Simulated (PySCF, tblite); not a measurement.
**C₃H₄O₂, a complex of two parts: NMR shifts, interaction energy, infrared bands, spin-spin couplings and core binding energies**

Wanted: the NMR shifts, interaction energy, infrared bands, spin-spin couplings and core binding energies for `C#C` with `O=CO`.

Computed with tblite 0.8.0 and PySCF 2.14.0; each step states its level. No surroundings beyond the atoms listed, unless a continuum is named. Atoms count from 0, parts from 1.

## 1. The system as given

9 atoms, charge 0, multiplicity 1; geometry: rigid parts in contact. Parts: 1 = atoms 0–3, `C#C`, charge 0; 2 = atoms 4–8, `O=CO`, charge 0.

## 2. Search for minima with GFN2-xTB

Job settings and geometry (Å):

```
{"job": {"kind": "dock", "xc": "GFN2-xTB", "basis": "xTB"}, "charge": 0, "multiplicity": 1, "parts": [{"atoms": "0-3", "charge": 0, "multiplicity": 1}, {"atoms": "4-8", "charge": 0, "multiplicity": 1}]}
C      0.594436    -0.045754    -0.028703
C     -0.594409     0.045973     0.028836
H      1.639779    -0.126619    -0.079558
H     -1.639806     0.126400     0.079425
O     -0.104170     0.880513     2.797964
C     -0.901777     1.586424     3.581369
O     -1.512517     2.557769     3.255722
H     -0.074788     1.258498     1.902202
H     -0.918456     1.140418     4.587430
```

Level: GFN2-xTB search for minima from random contacts, gas phase.

Launch:

```sh
$ OMP_NUM_THREADS=1 python cluster_run.py task.json out
```

The driver reads the jobs from task.json and runs them one after another.

Output:

```text
step      E/eV     max force
  0    -448.77095    0.400
  1    -448.77217    0.365
  2    -448.77305    0.339
  3    -448.77455    0.254
  4    -448.77647    0.218
  5    -448.77957    0.199
  6    -448.78232    0.113
  7    -448.78330    0.121
  8    -448.78495    0.099
  9    -448.78620    0.121
 10    -448.78847    0.170
 11    -448.79209    0.271
 12    -448.79816    0.332
 13    -448.80455    0.311
 14    -448.80880    0.155
 15    -448.81090    0.110
 16    -448.81200    0.097
 17    -448.81312    0.095
 18    -448.81433    0.113
 19    -448.81549    0.097
 20    -448.81621    0.079
 21    -448.81654    0.137
 22    -448.81700    0.065
 23    -448.81752    0.083
 24    -448.81833    0.102
 25    -448.81890    0.070
 26    -448.81953    0.078
 27    -448.82094    0.121
 28    -448.82448    0.246
 29    -448.83265    0.456
 30    -448.84188    0.651
 31    -448.83596    1.495
 32    -448.84565    0.720
 33    -448.85461    0.440
 34    -448.86038    0.140
 35    -448.86194    0.245
 36    -448.86330    0.265
 37    -448.86677    0.250
 38    -448.86932    0.218
 39    -448.87126    0.140
 40    -448.87231    0.108
 41    -448.87312    0.119
 42    -448.87379    0.074
 43    -448.87424    0.084
 44    -448.87461    0.095
 45    -448.87515    0.113
 46    -448.87560    0.124
 47    -448.87601    0.102
 48    -448.87629    0.043
 49    -448.87642    0.032
 50    -448.87650    0.050
 51    -448.87655    0.039
 52    -448.87669    0.029
 53    -448.87688    0.038
 54    -448.87738    0.061
 55    -448.87821    0.090
 56    -448.87958    0.115
 57    -448.88137    0.109
 58    -448.88299    0.195
 59    -448.88386    0.073
 60    -448.88465    0.089
 61    -448.88522    0.064
 62    -448.88552    0.065
 63    -448.88584    0.073
 64    -448.88615    0.061
 65    -448.88636    0.039
 66    -448.88646    0.056
 67    -448.88646    0.082
 68    -448.88651    0.018
 69    -448.88655    0.027
 70    -448.88665    0.067
 71    -448.88677    0.077
 72    -448.88697    0.071
 73    -448.88728    0.104
 74    -448.88784    0.142
 75    -448.88878    0.237
 76    -448.89021    0.335
 77    -448.89212    0.269
 78    -448.89352    0.161
 79    -448.89276    0.282
 80    -448.89399    0.114
 81    -448.89347    0.278
 82    -448.89427    0.024
 83    -448.89438    0.045
 84    -448.89446    0.036
 85    -448.89461    0.032
 86    -448.89465    0.029
 87    -448.89468    0.019
 88    -448.89470    0.023
 89    -448.89471    0.012

distinct minima (kcal/mol above the one taken): 0.00 0.97 2.36 3.08
by PBE0-D3(BJ)/def2-SVP single points: 0.00 2.26 2.88 4.98
binding energy -4.265 kcal/mol
```

Step by step:

| step | energy from step 0 (eV) | largest force (eV/Å) |
| --- | --- | --- |
| 0 | 0.0000 | 0.4006 |
| 3 | -0.0036 | 0.2544 |
| 6 | -0.0114 | 0.1127 |
| 9 | -0.0152 | 0.1214 |
| 12 | -0.0272 | 0.3320 |
| 15 | -0.0399 | 0.1102 |
| 18 | -0.0434 | 0.1120 |
| 21 | -0.0456 | 0.1373 |
| 24 | -0.0474 | 0.1022 |
| 27 | -0.0500 | 0.1219 |
| 30 | -0.0709 | 0.6509 |
| 33 | -0.0837 | 0.4403 |
| 36 | -0.0923 | 0.2650 |
| 39 | -0.1003 | 0.1401 |
| 42 | -0.1028 | 0.0738 |
| 45 | -0.1042 | 0.1131 |
| 48 | -0.1053 | 0.0422 |
| 51 | -0.1056 | 0.0387 |
| 54 | -0.1064 | 0.0607 |
| 57 | -0.1104 | 0.1095 |
| 60 | -0.1137 | 0.0888 |
| 63 | -0.1149 | 0.0736 |
| 66 | -0.1155 | 0.0563 |
| 69 | -0.1156 | 0.0270 |
| 72 | -0.1160 | 0.0710 |
| 75 | -0.1178 | 0.2370 |
| 78 | -0.1226 | 0.1614 |
| 81 | -0.1225 | 0.2782 |
| 84 | -0.1235 | 0.0361 |
| 87 | -0.1237 | 0.0192 |
| 89 | -0.1238 | 0.0122 |

Distances of close pairs at the start and the end, largest changes first:

| bond | before (Å) | after (Å) | change (Å) |
| --- | --- | --- | --- |
| O4–H7 | 0.973 | 0.985 | +0.012 |
| O4–C5 | 1.322 | 1.316 | -0.006 |
| C0–C1 | 1.194 | 1.196 | +0.003 |
| C5–O6 | 1.193 | 1.195 | +0.003 |
| C1–H3 | 1.050 | 1.052 | +0.002 |
| C5–H8 | 1.101 | 1.102 | +0.001 |
| C0–H2 | 1.050 | 1.051 | +0.001 |

Contacts between the parts in the structure taken on (a selection, picked against the atoms' radii; other short pairs can be missing):

| atoms | distance (Å) | kind (by distance and angle) | angle (°) |
| --- | --- | --- | --- |
| C1···H7 | 2.16 | inside the van der Waals sum | – |

Minima and a leading contact of each: 0.00 kcal/mol, C1···H7 2.16 Å (inside the van der Waals sum); 0.97 kcal/mol, C1···H7 2.18 Å (inside the van der Waals sum); 2.36 kcal/mol, H3···O6 2.29 Å (weak hydrogen bond); 3.08 kcal/mol, C1···H8 2.77 Å (inside the van der Waals sum).

## 3. Relaxing the molecule at PBE0-D3(BJ)/def2-SVPD

Job settings and geometry (Å):

```
{"job": {"xc": "PBE0", "basis": "def2-SVPD", "d3": "d3bj", "grid": 2, "kind": "geom", "shake": 0.01}, "charge": 0, "multiplicity": 1, "parts": [{"atoms": "0-3", "charge": 0, "multiplicity": 1}, {"atoms": "4-8", "charge": 0, "multiplicity": 1}]}
C      0.528379    -0.015224    -0.000595
C     -0.606440     0.435273     0.126598
H      1.455834    -0.374249    -0.157404
H     -1.537008     0.824332     0.270019
O      0.219255     0.974345     3.056887
C     -0.944655     1.476279     3.438402
O     -1.896135     1.590378     2.746164
H      0.219725     0.722896     2.113598
H     -0.906413     1.766443     4.522468
```

Output:

```text
step   0  E = -266.60831415  max force = 0.093379
step   1  E = -266.61649179  max force = 0.010078
step   2  E = -266.61667719  max force = 0.002451
step   3  E = -266.61663952  max force = 0.004667
step   4  E = -266.61675213  max force = 0.001480
step   5  E = -266.61673562  max force = 0.003854
step   6  E = -266.61678850  max force = 0.000455
step   7  E = -266.61679394  max force = 0.000330
optimisation converged
```

It took 63 s on 1 thread of Arm Neoverse V1, shared host; peak memory 0.54 GiB.

Relaxation path: (the energy doesn't fall at every step)

| step | energy from step 0 (eV) | largest force component (eV/Å) |
| --- | --- | --- |
| 0 | 0.0000 | 4.8017 |
| 1 | -0.2225 | 0.5182 |
| 2 | -0.2276 | 0.1260 |
| 3 | -0.2265 | 0.2400 |
| 4 | -0.2296 | 0.0761 |
| 5 | -0.2292 | 0.1982 |
| 6 | -0.2306 | 0.0234 |
| 7 | -0.2307 | 0.0170 |

Distances of close pairs at the start and the end, largest changes first:

| bond | before (Å) | after (Å) | change (Å) |
| --- | --- | --- | --- |
| C0–H2 | 1.007 | 1.074 | +0.068 |
| C1–H3 | 1.019 | 1.077 | +0.058 |
| C5–O6 | 1.182 | 1.202 | +0.020 |
| C0–C1 | 1.228 | 1.210 | -0.017 |
| C5–H8 | 1.123 | 1.107 | -0.016 |
| O4–H7 | 0.976 | 0.978 | +0.002 |
| O4–C5 | 1.324 | 1.325 | +0.001 |

The next job starts from the end point, and lists it.

| at the end point | value |
| --- | --- |
| rotational constants (GHz, main isotopes) | 10.202, 2.496, 2.005 |
| dipole moment (D) | 1.68 |

Contacts at the end point (a selection, picked against the atoms' radii; other short pairs can be missing):

| atoms | distance (Å) | kind (by distance and angle) | angle (°) |
| --- | --- | --- | --- |
| C1···H7 | 2.22 | inside the van der Waals sum | – |

Against the parts relaxed at this level the binding energy is -6.13 kcal/mol, without counterpoise.

## 4. NMR shieldings: PBE0/pcSseg-2

Job settings and geometry (Å):

```
{"job": {"kind": "nmr", "xc": "PBE0", "basis": "pcSseg-2"}, "charge": 0, "multiplicity": 1, "parts": [{"atoms": "0-3", "charge": 0, "multiplicity": 1}, {"atoms": "4-8", "charge": 0, "multiplicity": 1}]}
C      0.494420    -0.312236     0.061231
C     -0.612689     0.150067     0.220607
H      1.471993    -0.728915    -0.097734
H     -1.582689     0.580223     0.403228
O      0.248723     1.227418     3.059828
C     -0.909379     1.818995     3.314379
O     -1.858946     1.842347     2.578020
H      0.210623     0.811562     2.174935
H     -0.887123     2.297869     4.312338
```

With the program's defaults for keys left out, this is: GIAO PBE0/pcSseg-2 NMR shielding, non-relativistic, gas phase.

Output:

```text
coarse grid: 7912 points
cycle   1  E = -266.7508024834  dE =  6.270e-01  |g| = 9.253e-01  |ddm| = 2.102e+00
cycle   2  E = -266.4413597617  dE =  3.094e-01  |g| = 1.590e+00  |ddm| = 1.379e+00
cycle   3  E = -266.8924389175  dE = -4.511e-01  |g| = 2.920e-01  |ddm| = 1.045e+00
cycle   4  E = -266.9073923263  dE = -1.495e-02  |g| = 8.660e-02  |ddm| = 1.729e-01
cycle   5  E = -266.9085616802  dE = -1.169e-03  |g| = 2.460e-02  |ddm| = 4.609e-02
cycle   6  E = -266.9086767407  dE = -1.151e-04  |g| = 1.007e-02  |ddm| = 2.273e-02
cycle   7  E = -266.9086992126  dE = -2.247e-05  |g| = 3.509e-03  |ddm| = 8.085e-03
cycle   8  E = -266.9087020743  dE = -2.862e-06  |g| = 4.477e-04  |ddm| = 2.763e-03
final grid: 77528 points
cycle   9  E = -266.9041308364  dE = -6.044e-05  |g| = 8.664e-03  |ddm| = 3.719e-02
cycle  10  E = -266.9041099447  dE =  2.089e-05  |g| = 1.394e-02  |ddm| = 1.160e-02
cycle  11  E = -266.9041438112  dE = -3.387e-05  |g| = 2.034e-03  |ddm| = 7.220e-03
cycle  12  E = -266.9041445815  dE = -7.702e-07  |g| = 5.330e-04  |ddm| = 1.405e-03
cycle  13  E = -266.9041446248  dE = -4.333e-08  |g| = 1.735e-04  |ddm| = 3.940e-04
cycle  14  E = -266.9041446310  dE = -6.190e-09  |g| = 5.808e-05  |ddm| = 1.421e-04
cycle  15  E = -266.9041446317  dE = -7.415e-10  |g| = 2.165e-05  |ddm| = 4.945e-05
converged SCF energy = -266.9041446317

GIAO shielding tensors (ppm)
atom      isotropic    diamagn.    paramagn.     s11        s22        s33       span
  0 C      105.065     263.778    -158.713     22.961     23.897    268.338    245.377
  1 C       98.823     262.734    -163.911      3.058     16.936    276.474    273.416
  2 H       29.573      32.250      -2.677     24.321     24.817     39.581     15.260
  3 H       28.653      32.461      -3.808     22.070     25.374     38.515     16.445
  4 O      108.118     395.345    -287.227    -62.745    172.671    214.428    277.173
  5 C       13.453     243.748    -230.294    -89.200     53.608     75.951    165.151
  6 O     -100.069     408.330    -508.399   -357.045   -210.849    267.687    624.731
  7 H       22.148      32.536     -10.389     14.660     16.837     34.946     20.285
  8 H       23.351      22.133       1.218     19.725     23.456     26.872      7.147

== part 1 alone, relaxed ==
coarse grid: 3416 points
cycle   1  E = -77.2289446694  dE =  9.589e-02  |g| = 3.220e-01  |ddm| = 1.410e+00
cycle   2  E = -77.2332505316  dE = -4.306e-03  |g| = 2.836e-01  |ddm| = 4.126e-01
cycle   3  E = -77.2544599562  dE = -2.121e-02  |g| = 1.524e-02  |ddm| = 2.582e-01
cycle   4  E = -77.2545219193  dE = -6.196e-05  |g| = 1.886e-03  |ddm| = 2.954e-02
cycle   5  E = -77.2545225877  dE = -6.684e-07  |g| = 8.173e-05  |ddm| = 3.434e-03
final grid: 33160 points
cycle   6  E = -77.2566735497  dE = -2.511e-05  |g| = 3.097e-03  |ddm| = 3.043e-02
cycle   7  E = -77.2566740887  dE = -5.389e-07  |g| = 2.807e-03  |ddm| = 6.422e-03
cycle   8  E = -77.2566762003  dE = -2.112e-06  |g| = 2.165e-04  |ddm| = 3.019e-03
cycle   9  E = -77.2566761887  dE =  1.155e-08  |g| = 2.961e-04  |ddm| = 3.258e-04
cycle  10  E = -77.2566762110  dE = -2.227e-08  |g| = 1.650e-05  |ddm| = 1.907e-04
cycle  11  E = -77.2566762111  dE = -5.721e-11  |g| = 4.772e-07  |ddm| = 8.647e-06
converged SCF energy = -77.2566762111

GIAO shielding tensors (ppm)
atom      isotropic    diamagn.    paramagn.     s11        s22        s33       span
  0 C      107.591     261.551    -153.960     21.844     21.844    279.084    257.240
  1 C      107.592     261.550    -153.959     21.845     21.846    279.084    257.239
  2 H       29.920      31.104      -1.185     24.818     24.818     40.123     15.306
  3 H       29.920      31.105      -1.185     24.818     24.818     40.124     15.306

== part 2 alone, relaxed ==
coarse grid: 4504 points
cycle   1  E = -189.5066064443  dE =  5.236e-01  |g| = 8.810e-01  |ddm| = 1.500e+00
cycle   2  E = -189.1715513273  dE =  3.351e-01  |g| = 1.605e+00  |ddm| = 1.206e+00
cycle   3  E = -189.6339524734  dE = -4.624e-01  |g| = 2.700e-01  |ddm| = 8.994e-01
cycle   4  E = -189.6463282473  dE = -1.238e-02  |g| = 7.428e-02  |ddm| = 1.379e-01
cycle   5  E = -189.6472342487  dE = -9.060e-04  |g| = 1.256e-02  |ddm| = 3.220e-02
cycle   6  E = -189.6472652122  dE = -3.096e-05  |g| = 3.359e-03  |ddm| = 8.156e-03
cycle   7  E = -189.6472673501  dE = -2.138e-06  |g| = 7.094e-04  |ddm| = 2.077e-03
final grid: 44368 points
cycle   8  E = -189.6404826964  dE = -3.089e-05  |g| = 8.177e-03  |ddm| = 1.805e-02
cycle   9  E = -189.6404568350  dE =  2.586e-05  |g| = 1.458e-02  |ddm| = 8.804e-03
cycle  10  E = -189.6404935097  dE = -3.667e-05  |g| = 1.717e-03  |ddm| = 6.345e-03
cycle  11  E = -189.6404940308  dE = -5.211e-07  |g| = 2.885e-04  |ddm| = 8.031e-04
cycle  12  E = -189.6404940435  dE = -1.270e-08  |g| = 7.356e-05  |ddm| = 1.351e-04
cycle  13  E = -189.6404940446  dE = -1.106e-09  |g| = 1.176e-05  |ddm| = 4.826e-05
cycle  14  E = -189.6404940446  dE = -2.643e-11  |g| = 1.676e-06  |ddm| = 7.568e-06
converged SCF energy = -189.6404940446

GIAO shielding tensors (ppm)
atom      isotropic    diamagn.    paramagn.     s11        s22        s33       span
  0 O      117.864     389.670    -271.806    -47.852    152.232    249.212    297.063
  1 C       16.814     249.108    -232.294    -91.140     62.307     79.276    170.416
  2 O     -110.051     395.588    -505.639   -363.848   -226.695    260.390    624.238
  3 H       25.316      31.090      -5.773     20.691     23.216     32.043     11.352
  4 H       23.402      28.075      -4.673     20.136     23.566     26.503      6.368
```

It took 32 s on 1 thread of Arm Neoverse V1, shared host; peak memory 0.8 GiB.

No reference compound was run at this level, so shieldings alone are listed.

| atoms | environment | σ (ppm) |
| --- | --- | --- |
| C5 | carbon bonded to 2 O, H | 13.5 |
| C1 | carbon bonded to C, H | 98.8 |
| C0 | carbon bonded to C, H | 105.1 |
| H7 | hydrogen on an oxygen bonded to C | 22.15 |
| H8 | hydrogen on a carbon bonded to 2 O | 23.35 |
| H3 | hydrogen on a carbon bonded to C | 28.65 |
| H2 | hydrogen on a carbon bonded to C | 29.57 |
| O6 | oxygen bonded to C | -100.1 |
| O4 | oxygen bonded to C, H | 108.1 |

Charges from the same density, by scheme (e):

| atoms | Mulliken | IAO | Hirshfeld | ESP fit |
| --- | --- | --- | --- | --- |
| C0 | -0.08 | -0.22 | -0.08 | -0.29 |
| C1 | -0.05 | -0.20 | -0.07 | -0.28 |
| O4 | -0.31 | -0.48 | -0.18 | -0.57 |
| C5 | 0.43 | 0.42 | 0.18 | 0.60 |
| O6 | -0.43 | -0.47 | -0.26 | -0.55 |

Mayer bond orders: C0–C1 2.68, O4–C5 1.17, C5–O6 1.95.

What binding changes (parts relaxed alone, same level, their own basis):

| atom | σ alone (ppm) | σ in the cluster | shift on binding (ppm) |
| --- | --- | --- | --- |
| O6 | -110.05 | -100.07 | -9.98 |
| O4 | 117.86 | 108.12 | +9.75 |
| C1 | 107.59 | 98.82 | +8.77 |
| C5 | 16.81 | 13.45 | +3.36 |
| C0 | 107.59 | 105.07 | +2.53 |
| H7 | 25.32 | 22.15 | +3.17 |
| H3 | 29.92 | 28.65 | +1.27 |
| H2 | 29.92 | 29.57 | +0.35 |
| H8 | 23.40 | 23.35 | +0.05 |

(Part 1 of 3 ends here.)
